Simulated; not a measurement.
Input file:

```yaml
crystal:
  periodic: [false, false, false]
  atoms:
    - { symbol: Al, position_ang: [0.0, 0.0, 0.0] }
    - { symbol: H, position_ang: [0.0, 0.0, 1.91] }
    - { symbol: H, position_ang: [1.351, 0.0, -0.78] }
    - { symbol: H, position_ang: [-1.351, 0.0, -0.78] }
    - { symbol: Cl, position_ang: [0.1058, -2.3986, 0.7978] }
    - { symbol: H, position_ang: [0.0433, -0.9822, 1.9502] }
basis:
  gaussian: { orbitals: def2-SVP }
hamiltonian:
  xc: b3lyp
  dispersion: d4
relax:
  f_tol: 0.15
  max_steps: 25
  restrain:
    - { distance: [0, 4], at: 3.43, k: 30.0 }
    - { distance: [5, 1], at: 1.86, k: 30.0 }
    - { distance: [0, 1], at: 1.56, k: 30.0 }
    - { distance: [5, 4], at: 1.37, k: 30.0 }
```

Command:

```bash
$ dft run input.yaml --threads 1 --pin off --max-ram 2048MiB --backend cpu --events-out ev --progress --plain --runs-dir out
```

Hardware: 1 thread of Arm Neoverse V1, with other jobs on the host.

Q: Roughly how long does this run take, and how much memory?

A: 9.5 s, with a peak of 0.11 GiB, for 6 ionic steps.
